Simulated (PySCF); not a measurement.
# C2H− (SMILES [C-]#C) at 4 levels

Wanted: a comparison of 4 runs (PBE/STO-3G, PBE0/STO-3G, UPBE0/STO-3G, MP2/STO-3G) of C2H−. 

The calculation is run with PySCF 2.14.0.

12 further runs of the same task are left out: 1 that didn't finish, 11 set aside as unsound or not needed.

### Step 1. Starting point

C2H− has 3 atoms, charge -1, and is taken as a singlet. As SMILES, `[C-]#C`. The C2–H3 distance was set to 1.606 Å, away from the relaxed value. At this shape a bond of the SMILES string is far longer than usual.

Bond lengths: C1–C2 1.239 Å. A long bond or contact: C2–H3 1.606 Å.

### Step 2. A single-point energy at PBE/STO-3G (run 1)

Contents of calc.py:

```python
from pyscf import gto, dft

mol = gto.M(
    atom='''
C      1.728621     2.460794     1.223594
C      0.482347     0.686719     0.342037
H     -1.133647    -1.613826    -0.802567
''',
    basis='sto-3g',
    spin=0,
    verbose=3,
    charge=-1,
    max_memory=1860,
    unit='bohr',
)

calc0 = dft.RKS(mol)
calc0.xc = 'pbe'
calc0.grids.level = 5
calc0.conv_tol = 1e-10
calc0.kernel()
if not calc0.converged:
    calc0 = calc0.newton().run(calc0.mo_coeff, calc0.mo_occ)

e_tot = calc0.e_tot
print('E(%s) = %.9f' % ('PBE', e_tot))
```

On the command line:

```
$ OMP_NUM_THREADS=1 python calc.py
```

Log:

```text
converged SCF energy = -75.4025454672303
E(PBE) = -75.402545467
```

Run time: 2.4 s. Hardware: 1 thread of AMD EPYC 7R43 (Zen 3), shared host; peak memory 0.15 GiB.

### Step 3. The energy at PBE0/STO-3G (run 2)

Contents of input.py:

```python
from pyscf import gto, dft

mol = gto.M(
    atom=[
    ('C', (0.914747, 1.302196, 0.647498)),
    ('C', (0.255247, 0.363396, 0.180998)),
    ('H', (-0.599900, -0.854000, -0.424700)),
],
    charge=-1,
    max_memory=1860,
    verbose=3,
    basis='sto-3g',
)

mf = dft.RKS(mol)
mf.xc = 'pbe0'
mf.grids.level = 5
mf.conv_tol = 1e-10
mf.kernel()
if not mf.converged:
    mf = mf.newton().run(mf.mo_coeff, mf.mo_occ)

e_tot = mf.e_tot
print('Final energy', e_tot)
```

On the command line:

```
$ OMP_NUM_THREADS=1 python input.py
```

Log:

```text
converged SCF energy = -75.3961487801973
Final energy -75.39614878019728
```

Run time: 2.5 s. Hardware: 1 thread of AMD EPYC 7R43 (Zen 3), shared host; peak memory 0.15 GiB.

Run 3 isn't shown in full; the table further down has it.

### Step 4. A single-point energy at MP2/STO-3G (run 4)

Contents of run.py:

```python
from pyscf import gto, scf, mp

molecule = gto.M(
    atom='''
C      1.728621     2.460794     1.223594
C      0.482347     0.686719     0.342037
H     -1.133647    -1.613826    -0.802567
''',
    verbose=3,
    unit='bohr',
    max_memory=1860,
    basis='sto-3g',
    charge=-1,
)

mf = scf.RHF(molecule)
mf.conv_tol = 1e-10
mf.kernel()
if not mf.converged:
    mf = mf.newton().run(mf.mo_coeff, mf.mo_occ)

pt = mp.MP2(mf, frozen=2).run()
e_final = pt.e_tot
print(f'total energy: {e_final:.8f} hartree')
```

On the command line:

```
$ OMP_NUM_THREADS=1 python run.py
```

Log:

```text
converged SCF energy = -74.9431366662712
E(RMP2) = -75.10969663756  E_corr = -0.166559971288857
E(SCS-RMP2) = -75.1118532840228  E_corr = -0.168716617751619
total energy: -75.10969664 hartree
```

Run time: 1.1 s. Hardware: 1 thread of AMD EPYC 7R43 (Zen 3), shared host; peak memory 0.11 GiB.

### Step 5. All runs side by side

```
run         level  follow instability  integration grid  energy (Eh)  HOMO energy (eV)  LUMO energy (eV)  HOMO–LUMO gap (eV)  wall time
  1    PBE/STO-3G                   –                 5   -75.402545              6.08             10.34                4.26      2.4 s
  2   PBE0/STO-3G                   –                 5   -75.396149              4.67             11.50                6.83      2.5 s
  3  UPBE0/STO-3G                 yes                 5   -75.396149              4.67             11.50                6.83      5.4 s
  4    MP2/STO-3G                   –                 –   -75.109697              1.25             16.43               15.18      1.1 s
```

### Step 6. Outcome

| quantity | value |
| --- | --- |
| run 4: total energy | -75.10970 Eh |
| run 4: HOMO energy (Hartree–Fock orbitals) | 1.25 eV |
| run 4: LUMO energy (Hartree–Fock orbitals) | 16.43 eV |
| run 4: HOMO–LUMO gap (to an unbound level, set by the basis) | 15.18 eV |
| run 4: correlation energy (2 core orbitals frozen) | -166.6 mEh |

In words: Over runs 1, 2, 3 the HOMO–LUMO gap runs from 4.26 eV (PBE/STO-3G) to 6.83 eV (PBE0/STO-3G). The empty levels of an anion lie above zero and hang on the basis. Totals of different functionals can't be ranked against each other. In runs 1, 2, 3, 4 the HOMO lies above zero, so the outermost electron may be held by the basis alone. In runs 1, 2, 3, 4 the basis is minimal, so the values are rough. All runs together took 11 s, the longest 5.4 s.
